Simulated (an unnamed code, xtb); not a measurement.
# Isomers of C4H5F

3 of its isomers, all singlets with charge 0: A = `FC1C=CC1`; B = `FC1=CCC1`; C = `CC#CCF`.

Shapes, held fixed at every level: PBE0-D4/def2-TZVP. Programs: unnamed code, xtb 6.7.1.

Electronic energies in kJ/mol, without zero-point or thermal terms.

```tsv
level	kind	B − A	C − A
GFN1-xTB	semi-empirical	-14.5	+12.4
HF/def2-SVP	Hartree–Fock	-3.0	+1.3
PBE-D4/def2-TZVPP	GGA	-15.7	+24.2
PBE0-D4/def2-TZVPP	global hybrid	-13.9	+30.6
r2SCAN0-D4/def2-TZVPP	global hybrid	-12.6	+24.9
wB97M-V/def2-TZVPP	range-separated hybrid	-8.8	+22.3
CCSD/def2-SVP	coupled cluster or CI	-9.4	+17.7
CCSD/def2-TZVPP	coupled cluster or CI	-7.3	+15.8
CCSD(T)/CBS estimate	coupled cluster or CI	-6.4	+18.8
```

The highest level, CCSD(T)/CBS estimate, puts B lowest of these. All levels agree on that. The B − A difference spans -15.7 to -3.0 kJ/mol over the levels. The CBS estimate extrapolates MP2 from def2-TZVPP and def2-QZVPP and adds CCSD(T) − MP2 in the triple-zeta set, cores frozen.

The unnamed code was a development build.
